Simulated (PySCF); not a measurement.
2-methyl-3-butenenitrile, C₅H₇N.
Geometry (PBE0-D3(BJ)/def2-SVP, Å), atoms numbered from 1 in this order:
```
atom  x, y, z in Å
C1     1.8399   -1.0062   -0.0022
C2     0.7734   -0.3473    0.4458
C3    -0.4213    0.0095   -0.4035
C4    -1.6999   -0.6864    0.0812
C5    -0.6053    1.4648   -0.4242
N6    -0.7571    2.6121   -0.4166
H7     1.9260   -1.3159   -1.0488
H8     2.6700   -1.2592    0.6617
H9     0.7142   -0.0419    1.4972
H10   -0.2161   -0.2978   -1.4433
H11   -1.9323   -0.3984    1.1170
H12   -2.5587   -0.4175   -0.5501
H13   -1.5605   -1.7760    0.0469
```

Level of theory: TDDFT PBE0/def2-SVPD, vertical, gas phase, core orbitals frozen in the response in PySCF.

Frontier orbitals with the atoms that hold most of them (Löwdin shares over 4%, at most four atoms; ? is withheld):

```csv
orbital,ε (eV),atoms
LUMO+2,0.96,"C5 22%, N6 21%, C1 17%, C3 7%"
LUMO+1,0.39,"C4 15%, C5 15%, N6 12%, H10 12%"
LUMO,?,?
HOMO,-8.22,?
HOMO-1,-9.38,"N6 45%, C5 33%, C3 7%, C4 6%"
HOMO-2,-9.40,"N6 40%, C5 29%, C3 11%, C2 6%"
HOMO-3,-10.20,"N6 66%, C5 16%, C3 4%"
```

Problem. Give the leading atoms of the LUMO.

Solution. C1 (bonded to C and 2 H) 33%; C2 (bonded to 2 C and H) 30%; N6 (bonded to C) 7%; C3 (bonded to 3 C and H) 6%. By element: carbon 68% or more, nitrogen 7%.

Problem. Which atoms hold the HOMO, and with what shares?

Solution. C1 (bonded to C and 2 H) 39%; C2 (bonded to 2 C and H) 37%; C3 (bonded to 3 C and H) 5%.

Problem. What is the LUMO energy, and the HOMO–LUMO gap?

Solution. ε(LUMO) = -0.53 eV; the gap is 7.70 eV (0.2828 hartree).

Problem. The HOMO–LUMO gap is 7.70 eV. Where does the response calculation put the lowest singlet, and from which orbitals?

Solution. S1 is at 7.24 eV (f = 0.274), 0.45 eV below the gap, made of HOMO→LUMO (69%), HOMO-2→LUMO (16%). Without the coupling terms of the response equations the lowest excitation would equal the gap.

Next come S2 at 7.38 eV (f 0.025), HOMO-1→LUMO (38%), HOMO→LUMO+1 (21%), HOMO-2→LUMO (12%); S3 at 7.44 eV (f 0.031), HOMO→LUMO+1 (65%), HOMO-1→LUMO (24%); S4 at 7.56 eV (f 0.068), HOMO-2→LUMO (55%), HOMO→LUMO (14%), HOMO-1→LUMO (12%); S5 at 7.81 eV (f 0.021), HOMO→LUMO+2 (54%), HOMO-2→LUMO+1 (9%), HOMO-1→LUMO+1 (9%).

Löwdin shares depend on the basis, the more so with diffuse functions.

One conformer stands for the species.

Cost: the TDDFT PBE0/def2-SVPD run behind this (13 atoms in its input) took 46 s of wall time on one thread (processor not recorded).
